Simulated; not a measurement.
System: fcc Al. Method: RPBE (plane waves, PAW).

A relaxed, unreconstructed slab of the (100) face has 6 atoms, two equal faces of 8.265 Å² each and an energy of -3241.7842 eV. A bulk cell of 2 atoms with the same orientation and in-plane k mesh has -1080.8876 eV. Energies are extrapolated to zero smearing.

Run with plane-wave cutoff 500 eV, 20×20×1 k mesh (along the axes of the cell as run), Fermi–Dirac smearing 0.1 eV, scalar-relativistic PAW data made under PBE.

Worked out: γ = (E_slab − N E_bulk per atom)/2A = [-3241.7842 − 6 × (-1080.8876/2)]/(2 × 8.265) = 0.0532 eV/Å². With 16.022 J/m² per eV/Å² this is 0.85 J/m², or 0.44 eV per surface cell and face.

Note: the PAW data were made under another functional than the one run.
